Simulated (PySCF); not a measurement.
# CCSD(T)/STO-3G run of SiH3Cl (chlorosilane)

What is the vertical ionisation energy of SiH3Cl (chlorosilane) at CCSD(T)/STO-3G? 

Program for the calculation: PySCF 2.14.0.

9 further runs of the same task are left out: 9 set aside as unsound or not needed.

### Step 1. The system as given

SiH3Cl: 5 atoms, total charge 0, spin state singlet. As SMILES, `[SiH3]Cl`. Geometry: relaxed at PBE0-D4/def2-TZVP.

Bond lengths: Si1–Cl2 2.054 Å, Si1–H3 1.481 Å, Si1–H4 1.481 Å, Si1–H5 1.481 Å. Angles: Cl2–Si1–H3 108.5°, Cl2–Si1–H4 108.5°, Cl2–Si1–H5 108.5°, H3–Si1–H4 110.4°, H3–Si1–H5 110.4°, H4–Si1–H5 110.4°.

### Step 2. A single-point energy at CCSD(T)/STO-3G

File run.py:

```python
from pyscf import gto, cc

mol = gto.M(
    atom='''
Si    -0.112000     0.018600    -0.030900
Cl     1.838300    -0.513500     0.329900
H     -0.950900    -0.488300     1.079100
H     -0.534700    -0.585700    -1.314900
H     -0.190800     1.495400    -0.104700
''',
    spin=0,
    charge=0,
    basis='sto-3g',
    verbose=3,
    max_memory=1860,
)

myscf = mol.RHF()
myscf.conv_tol = 1e-10
myscf.kernel()
if not myscf.converged:
    myscf = myscf.newton().run(myscf.mo_coeff, myscf.mo_occ)

mycc = cc.CCSD(myscf, frozen=10)
mycc.kernel()
e_t = mycc.ccsd_t()
etot = mycc.e_tot + e_t
print('E(%s) = %.9f' % ('CCSD(T)', etot))
```

Launch:

```sh
$ OMP_NUM_THREADS=1 python run.py
```

The program printed:

```text
converged SCF energy = -741.972181284324
E(CCSD) = -742.0380694703607  E_corr = -0.06588818603711569
CCSD(T) correction = -0.000581283877593769
E(CCSD(T)) = -742.038650754
```

Run time: 0.87 s. Hardware: 1 thread of Arm Neoverse V1, shared host; peak memory 0.12 GiB.

### Step 3. The doublet cation, same level

File run.py:

```python
from pyscf import gto, scf, cc

molecule = gto.M(
    atom='''
Si    -0.211649     0.035149    -0.058393
Cl     3.473884    -0.970374     0.623421
H     -1.796941    -0.922753     2.039203
H     -1.010437    -1.106813    -2.484801
H     -0.360560     2.825896    -0.197854
''',
    max_memory=1860,
    basis='sto-3g',
    verbose=3,
    charge=1,
    unit='bohr',
    spin=1,
)

myscf = scf.UHF(molecule)
myscf.conv_tol = 1e-10
myscf.kernel()
if not myscf.converged:
    myscf = myscf.newton().run(myscf.mo_coeff, myscf.mo_occ)

mycc = cc.CCSD(myscf, frozen=10)
mycc.kernel()
e_t = mycc.ccsd_t()
e_final = mycc.e_tot + e_t
print('Final energy', e_final)
```

Launch:

```sh
$ OMP_NUM_THREADS=1 python run.py
```

The program printed:

```text
converged SCF energy = -741.628608662053  <S^2> = 0.7530762  2S+1 = 2.0030738
E(UCCSD) = -741.6966608355883  E_corr = -0.06805217353500263
UCCSD(T) correction = -0.000800757093103495
Final energy -741.6974615926814
```

Wall time 0.87 s (1 thread of Arm Neoverse V1, shared host); peak memory 0.1 GiB.

### Step 4. Outcome

At CCSD(T)/STO-3G, 10 core orbitals frozen:

```
                                                                  quantity          value
                                              singlet SiH3Cl: total energy  -742.03865 Eh
                      singlet SiH3Cl: dipole moment (Hartree–Fock density)         2.84 D
                       singlet SiH3Cl: HOMO energy (Hartree–Fock orbitals)      -10.15 eV
                       singlet SiH3Cl: LUMO energy (Hartree–Fock orbitals)        9.58 eV
                     singlet SiH3Cl: HOMO–LUMO gap (Hartree–Fock orbitals)       19.73 eV
              singlet SiH3Cl: correlation energy (10 core orbitals frozen)      -66.5 mEh
                                            singlet SiH3Cl: (T) correction      -0.58 mEh
                                             singlet SiH3Cl: T1 diagnostic          0.005
                                              doublet cation: total energy  -741.69746 Eh
doublet cation: HOMO energy (Hartree–Fock orbitals) (highest over α and β)      -18.33 eV
 doublet cation: LUMO energy (Hartree–Fock orbitals) (lowest over α and β)       -8.52 eV
              doublet cation: correlation energy (10 core orbitals frozen)      -68.9 mEh
                                            doublet cation: (T) correction      -0.80 mEh
                         doublet cation: ⟨S²⟩ of the reference determinant          0.753
                                             doublet cation: T1 diagnostic          0.023
                        vertical ionisation energy (to the doublet cation)       9.284 eV
```

The vertical ionisation energy comes to 9.28 eV (896 kJ/mol). In a minimal basis such a difference can be off by several eV, whatever the method. Mulliken charges (singlet SiH3Cl) of the mean-field density run from -0.39 on Cl2 to +0.77 on Si1; they depend strongly on the basis. The triples (singlet SiH3Cl) make up 0.9 % of the correlation energy. Mulliken charges (doublet cation) of the mean-field density run from -0.03 on H5 to +0.77 on Si1. The triples (doublet cation) make up 1.2 % of the correlation energy.
